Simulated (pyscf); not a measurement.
This saddle point was located with ωB97X-D3(BJ)/def2-SVP in PySCF.

```xyz
7

Cl     1.8149     0.7760     0.9800
Hf    -0.5654    -0.0875     0.3238
Cl     0.0920    -1.9800    -0.8504
Cl    -2.8484     0.1437    -0.0466
H     -0.7250    -0.5438     2.0683
F     -0.1734     1.8980    -0.2363
H      0.9131     1.7492     0.2582
```

Surface: singlet, charge 0. Lowest wavenumbers (cm⁻¹): 546i, 31, 100, 101, 110.

Q: Which two sides does it connect, and which bonds change?

A: Cl–HfH(Cl)–Cl (SMILES [Cl][HfH]([Cl])[Cl]) + HF (SMILES F) <-> HCl (SMILES Cl) + F–HfH(Cl)–Cl (SMILES [F][HfH]([Cl])[Cl]), a four-centre exchange read from left to right: Cl–Hf, F–H broken and Cl–H, F–Hf formed. At ωB97M-D3(BJ)/def2-TZVP it lies -0.1 kcal/mol from the left side and +6.1 kcal/mol from the right (each side as separated species at their lowest minima found). On the reactant side the descent ends in an adduct with a F–Hf contact, 8.6 kcal/mol under the separated species and 7.7 kcal/mol under the saddle at ωB97X-D3(BJ)/def2-TZVP. On the product side the descent ends in an adduct with a Cl–Hf contact, 8.1 kcal/mol under the separated species and 9.6 kcal/mol under the saddle at ωB97X-D3(BJ)/def2-TZVP. At ωB97M-D3(BJ) the saddle lies under the separated reactants, which points to a path from their complex (located at ωB97X-D3(BJ) alone). What is counted as formed (F–Hf) is already present as a longer contact in the reactant adduct; forming that adduct is a step of its own. What is counted as broken (Cl–Hf) persists as a longer contact in the product adduct; parting that adduct is a step of its own. This is the saddle that the search found; another between the same sides may lie lower. Elements past Kr carry the def2 core potentials, without spin-orbit coupling.
